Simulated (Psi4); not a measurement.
**[HSO3]− (SMILES O=[SH](=O)[O-]): B2PLYP/aug-cc-pVDZ (density fitting, density fitting for correlation, sweep point 4)**

Aim: the vertical ionisation energy of [HSO3]− at B2PLYP/aug-cc-pVDZ (density fitting, density fitting for correlation, sweep point 4), from 2 runs. Input form: a Python script.

The calculation is run with Psi4 1.11.

4 further runs of the same task are left out: 4 set aside as unsound or not needed.

## (1) Starting point

[HSO3]− has 5 atoms, charge -1, and is taken as a singlet. As SMILES, `O=[SH](=O)[O-]`. The coordinates come from a GFN2-xTB relaxation.

Bond lengths: O1–S2 1.457 Å, S2–O3 1.457 Å, S2–O4 1.456 Å, S2–H5 1.447 Å. Angles: O1–S2–O3 115.1°, O1–S2–O4 115.2°, O3–S2–O4 115.2°, O1–S2–H5 102.9°, O3–S2–H5 102.9°, O4–S2–H5 102.9°.

## (2) The energy at B2PLYP/aug-cc-pVDZ (density fitting, density fitting for correlation, sweep point 4)

The input, ho3s.py:

```python
import psi4

psi4.set_memory('1600 MB')
psi4.set_num_threads(1)
psi4.core.set_output_file('ho3s.out', False)

m = psi4.geometry("""
-1 1
O     -0.58976463    -0.48679345     2.69098890
S     -0.11393159    -0.13624925     0.00243775
O      1.32086187    -2.15360748    -1.20186582
O     -2.25021028     0.81014449    -1.45110179
H      1.63302573     1.96650570    -0.04045904
units au
symmetry c1
""")

psi4.set_options(dict(basis='aug-cc-pVDZ', puream=True, scf_type='df', num_frozen_docc=8, dft_radial_points=50, dft_spherical_points=194))

result, w = psi4.energy("b2plyp", return_wfn=True)
print(f'b2plyp energy: {result:.10f} Eh')
```

Started as:

```console
python ho3s.py
```

ho3s.out:

```text
=> Loading Basis Set <=

    Name: AUG-CC-PVDZ
    Role: ORBITAL
    Keyword: BASIS

         ---------------------------------------------------------
                                   SCF
                              RKS Reference
                        1 Threads,   1525 MiB Core
         ---------------------------------------------------------

  ==> Geometry <==

    Molecular point group: c1
    Full point group: C1

    Geometry (in Bohr), charge = -1, multiplicity = 1:

       Center              X                  Y                   Z               Mass
    ------------   -----------------  -----------------  -----------------  -----------------
         O           -0.264994359341    -0.095893515014     2.683018611119    15.994914619570
         S            0.210838680659     0.254650684986    -0.005532538881    31.972071174400
         O            1.645632140659    -1.762707545014    -1.209836108881    15.994914619570
         O           -1.925440009341     1.201044424986    -1.459072078881    15.994914619570
         H            1.957796000659     2.357405634986    -0.048429328881     1.007825032230

  Running in c1 symmetry.

  Rotational constants: A =      0.31774  B =      0.31749  C =      0.17430 [cm^-1]
  Rotational constants: A =   9525.74058  B =   9518.05122  C =   5225.51617 [MHz]
  Nuclear repulsion =  192.274096758542356

  Charge       = -1
  Multiplicity = 1
  Electrons    = 42
  Nalpha       = 21
  Nbeta        = 21

  ==> Algorithm <==

  SCF Algorithm Type is DF.
  DIIS enabled.
  MOM disabled.
  Fractional occupation disabled.
  Guess Type is SAD.
  Energy threshold   = 1.00e-06
  Density threshold  = 1.00e-06
  Integral threshold = 1.00e-12

  ==> Primary Basis <==

  Basis Set: AUG-CC-PVDZ
    Blend: AUG-CC-PVDZ
    Number of shells: 43
    Number of basis functions: 105
    Number of Cartesian functions: 113
    Spherical Harmonics?: true
    Max angular momentum: 2

  ==> DFT Potential <==

   => LibXC <=

    Version 7.1.2

   => Composite Functional: B2PLYP <=

    B2PLYP Double Hybrid Exchange-Correlation Functional

    Deriv               =              1
    GGA                 =           TRUE
    Meta                =          FALSE

    Exchange Hybrid     =           TRUE
    MP2 Hybrid          =           TRUE

   => Exchange Functionals <=

    0.4700     XC_GGA_X_B88

   => Exact (HF) Exchange <=

    0.5300               HF

   => Correlation Functionals <=

    0.7300     XC_GGA_C_LYP

   => MP2 Correlation <=

    0.2700       MP2

   => LibXC Density Thresholds  <==

    XC_GGA_C_LYP:  1.00E-14
    XC_GGA_X_B88:  1.00E-15

   => Molecular Quadrature <=

    Radial Scheme          =       TREUTLER
    Pruning Scheme         =           NONE
    Nuclear Scheme         =       TREUTLER

    Blocking Scheme        =         OCTREE
    BS radius alpha        =              1
    Pruning alpha          =              1
    Radial Points          =             50
    Spherical Points       =            194
    Total Points           =          47796
    Total Blocks           =            436
    Max Points             =            254
    Max Functions          =            105
    Weights Tolerance      =       1.00E-15

   => Loading Basis Set <=

    Name: (AUG-CC-PVDZ AUX)
    Role: JKFIT
    Keyword: DF_BASIS_SCF

  ==> Integral Setup <==

  DFHelper Memory: AOs need 0.037 GiB; user supplied 0.979 GiB.
  SCF_SUBTYPE=INCORE selected. In-core MEM_DF algorithm will be used.
  Using in-core AOs.

  ==> MemDFJK: Density-Fitted J/K Matrices <==

    J tasked:                   Yes
    K tasked:                   Yes
    wK tasked:                   No
    Memory [MiB]:              1002
    Algorithm:                 Core
    Schwarz Cutoff:           1E-12
    Mask sparsity (%):       0.0000
    Fitting Condition:        1E-10

   => Auxiliary Basis Set <=

  Basis Set: (AUG-CC-PVDZ AUX)
    Blend: AUG-CC-PVDZ-JKFIT
    Number of shells: 136
    Number of basis functions: 418
    Number of Cartesian functions: 488
    Spherical Harmonics?: true
    Max angular momentum: 3

  Cached 100.0% of DFT collocation blocks in 0.139 [GiB].

  Minimum eigenvalue in the overlap matrix is 7.2157645886E-04.
  Reciprocal condition number of the overlap matrix is 9.6427560007E-05.
    Using symmetric orthogonalization.

  ==> Pre-Iterations <==

  SCF Guess: Superposition of Atomic Densities via on-the-fly atomic UHF (no occupation information).

   -------------------------
    Irrep   Nso     Nmo
   -------------------------
     A        105     105
   -------------------------
    Total     105     105
   -------------------------

  ==> Iterations <==

                           Total Energy        Delta E     RMS |[F,P]|

   @DF-RKS iter SAD:  -623.98150855765948   -6.23982e+02   0.00000e+00
   @DF-RKS iter   1:  -623.59912874571808    3.82380e-01   8.93245e-03 ADIIS/DIIS
   @DF-RKS iter   2:  -623.43365901776190    1.65470e-01   1.10175e-02 ADIIS/DIIS
   @DF-RKS iter   3:  -623.93544373462953   -5.01785e-01   3.33302e-04 ADIIS/DIIS
   @DF-RKS iter   4:  -623.93595969275168   -5.15958e-04   1.27039e-04 ADIIS/DIIS
   @DF-RKS iter   5:  -623.93605090200458   -9.12093e-05   2.76132e-05 DIIS
   @DF-RKS iter   6:  -623.93605520067956   -4.29867e-06   7.32045e-06 DIIS
   @DF-RKS iter   7:  -623.93605553067925   -3.30000e-07   3.19099e-06 DIIS
   @DF-RKS iter   8:  -623.93605557275691   -4.20777e-08   1.70888e-06 DIIS
   @DF-RKS iter   9:  -623.93605558737488   -1.46180e-08   1.20031e-07 DIIS
  Energy and wave function converged.

  ==> Post-Iterations <==

   Electrons on quadrature grid:
      Ntotal   =   41.9999719024 ; deviation = -2.810e-05

    Orbital Energies [Eh]
    ---------------------

    Doubly Occupied:

       1A    -90.221128     2A    -19.527216     3A    -19.527040
       4A    -19.527029     5A     -8.380651     6A     -6.228632
       7A     -6.228625     8A     -6.227685     9A     -1.085979
      10A     -0.941769    11A     -0.941375    12A     -0.518897
      13A     -0.405187    14A     -0.351942    15A     -0.351906
      16A     -0.226571    17A     -0.226526    18A     -0.190749
      19A     -0.190529    20A     -0.164492    21A     -0.143255

    Virtual:

      22A      0.138663    23A      0.199637    24A      0.201502
      25A      0.201505    26A      0.258570    27A      0.317538
      28A      0.318732    29A      0.318751    30A      0.332036
      31A      0.332039    32A      0.390703    33A      0.394269
      34A      0.394366    35A      0.399613    36A      0.402858
      37A      0.420674    38A      0.420744    39A      0.420880
      40A      0.533041    41A      0.533113    42A      0.552464
      43A      0.581262    44A      0.581525    45A      0.622380
      46A      0.700944    47A      0.735194    48A      0.735492
      49A      0.793051    50A      0.793138    51A      0.850763
      52A      0.935837    53A      0.935863    54A      0.986089
      55A      1.048469    56A      1.048705    57A      1.170892
      58A      1.177979    59A      1.178416    60A      1.195234
      61A      1.244343    62A      1.244547    63A      1.317974
      64A      1.354561    65A      1.355920    66A      1.356220
      67A      1.403949    68A      1.404020    69A      1.425222
      70A      1.482305    71A      1.482628    72A      1.576077
      73A      1.616072    74A      1.629331    75A      1.629392
      76A      1.689242    77A      1.689495    78A      1.694159
      79A      1.884630    80A      1.884789    81A      1.911775
      82A      2.042492    83A      2.104707    84A      2.104743
      85A      2.250619    86A      2.250969    87A      2.351020
      88A      2.988827    89A      2.989033    90A      3.221893
      91A      3.624119    92A      3.627891    93A      3.628045
      94A      3.675885    95A      3.676140    96A      3.685259
      97A      3.694380    98A      3.696514    99A      3.696691
     100A      3.716663   101A      3.716932   102A      3.718955
     103A      3.776879   104A      3.909267   105A      3.909702

    Final Occupation by Irrep:
              A
    DOCC [    21 ]
    NA   [    21 ]
    NB   [    21 ]

  @DF-RKS Final Energy:  -623.93605558737488

   => Energetics <=

    Nuclear Repulsion Energy =            192.2740967585423562
    One-Electron Energy =               -1251.3407938258737886
    Two-Electron Energy =                 460.0734885188902581
    DFT Exchange-Correlation Energy =     -24.9428470389338344
    Empirical Dispersion Energy =           0.0000000000000000
    VV10 Nonlocal Energy =                  0.0000000000000000
    Total Energy =                       -623.9360555873749945

Computation Completed

Properties will be evaluated at   0.000000,   0.000000,   0.000000 [a0]

Properties computed using the SCF density matrix

 Multipole Moments:

 ------------------------------------------------------------------------------------
     Multipole            Electronic (a.u.)      Nuclear  (a.u.)        Total (a.u.)
 ------------------------------------------------------------------------------------

 L = 1.  Multiply by 2.5417464519 to convert [e a0] to [Debye]
 Dipole X            :         -0.5708953            0.9727971            0.4019017
 Dipole Y            :         -0.6840065            1.1713635            0.4873570
 Dipole Z            :          0.0128777           -0.0240666           -0.0111889
 Magnitude           :                                                    0.6317967

 ------------------------------------------------------------------------------------

	total time  =          2 seconds =       0.03 minutes

   => Loading Basis Set <=

    Name: (AUG-CC-PVDZ AUX)
    Role: RIFIT
    Keyword: DF_BASIS_MP2

	 --------------------------------------------------------
	                          DF-MP2
	      2nd-Order Density-Fitted Moller-Plesset Theory
	              RMP2 Wavefunction,   1 Threads

	 --------------------------------------------------------

   => Auxiliary Basis Set <=

  Basis Set: (AUG-CC-PVDZ AUX)
    Blend: AUG-CC-PVDZ-RI
    Number of shells: 103
    Number of basis functions: 331
    Number of Cartesian functions: 393
    Spherical Harmonics?: true
    Max angular momentum: 3

	 --------------------------------------------------------
	                 NBF =   105, NAUX =   331
	 --------------------------------------------------------
	   CLASS    FOCC     OCC    AOCC    AVIR     VIR    FVIR
	   PAIRS       8      21      13      84      84       0
	 --------------------------------------------------------

	-----------------------------------------------------------
	 ==================> DF-MP2 Energies <====================
	-----------------------------------------------------------
	 Reference Energy          =    -623.9360555873748808 [Eh]
	 Singles Energy            =      -0.0000000000000000 [Eh]
	 Same-Spin Energy          =      -0.2690811642955914 [Eh]
	 Opposite-Spin Energy      =      -0.6784432431558085 [Eh]
	 Correlation Energy        =      -0.9475244074514000 [Eh]
	 Total Energy              =    -624.8835799948262775 [Eh]
	-----------------------------------------------------------
	 ================> DF-SCS-MP2 Energies <==================
	-----------------------------------------------------------
	 SCS Same-Spin Scale       =       0.3333333333333333 [-]
	 SCS Opposite-Spin Scale   =       1.2000000000000000 [-]
	 SCS Same-Spin Energy      =      -0.0896937214318638 [Eh]
	 SCS Opposite-Spin Energy  =      -0.8141318917869702 [Eh]
	 SCS Correlation Energy    =      -0.9038256132188340 [Eh]
	 SCS Total Energy          =    -624.8398812005937089 [Eh]
	-----------------------------------------------------------

    B2PLYP Energy Summary
    ---------------------
    DFT Reference Energy                  =  -623.9360555873748808
    Scaled MP2 Correlation                =    -0.2558315900118780
    @Final double-hybrid DFT total energy =  -624.1918871773867750

	total time  =          0 seconds =       0.00 minutes
```

The script printed:

```text
b2plyp energy: -624.1918871774 Eh
```

Run time: 3.3 s. Hardware: 1 thread of Intel Xeon Platinum 8559C (Emerald Rapids), shared host; peak memory 0.4 GiB.

(Part 1 of 2 ends here.)
